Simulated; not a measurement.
Compare A (`C=C(C)C=S`) with its isomer B (`C#CCCS`).

Calculated with an electronic-structure code (gas phase, PBE0-D4/def2-TZVP geometries, no zero-point term in ΔE). CCSD(T)/CBS is the MP2 limit (def2-TZVPP, def2-QZVPP) plus CCSD(T) − MP2 in def2-TZVPP, frozen cores. Functionals use def2-TZVPP. B3LYP here is the variant with VWN-RPA as its local correlation; programs differ in this. One conformer a species, not always the lowest.

Question: Which is lower in electronic energy at CCSD(T)/CBS, and by how much? (Estimate.)

Answer: Computed: A, by 19.7 kcal/mol.

Question: Give E(B) − E(A) in kcal/mol with PBE0-D4, CCSD(T)/def2-TZVPP, PBE-D4, HF/def2-TZVPP, B3LYP-D4, B2PLYP, ωB97M-V. (An estimate is asked.)

Answer: Computed: PBE0-D4 22.3, CCSD(T)/def2-TZVPP 20.4, PBE-D4 24.1, HF/def2-TZVPP 17.5, B3LYP-D4 22.9, B2PLYP 21.0, ωB97M-V 19.0. None reverses the order clearly.

Question: Does the order hold for the free energy at 298.15 K (harmonic terms from PBE0-D4)? (Best estimate.)

Answer: The calculation gave: Yes: G(B) − G(A) = +17.6 kcal/mol, for one conformer each.

Largest T1 diagnostic: 0.015.

Leaving LDA and LC-ωPBE aside and taking each functional with its dispersion term where it has one, the values, not all of them listed here, spread over 5.8 kcal/mol, from ωB97X-V to revPBE-D4. From BLYP to BHLYP (50 % exact exchange), in def2-TZVPP and without D4, E(B) − E(A) moves by −3.1 kcal/mol.

Wall times of runs on species here (11 atoms): revPBE-D4/def2-TZVPP single point (2 runs), 1.8 to 2.2 s each; B3LYP-D4/def2-TZVPP single point (2 runs), 4.4 to 4.6 s each; wB97M-V/def2-TZVPP single point (2 runs), 10 to 11 s each; PBE0-D4/def2-TZVP vibrational analysis (2 runs), 2.4 min each. They ran on 4 threads of Arm Neoverse V1 (where recorded). Some hosts were shared with other jobs. The program was a development build.
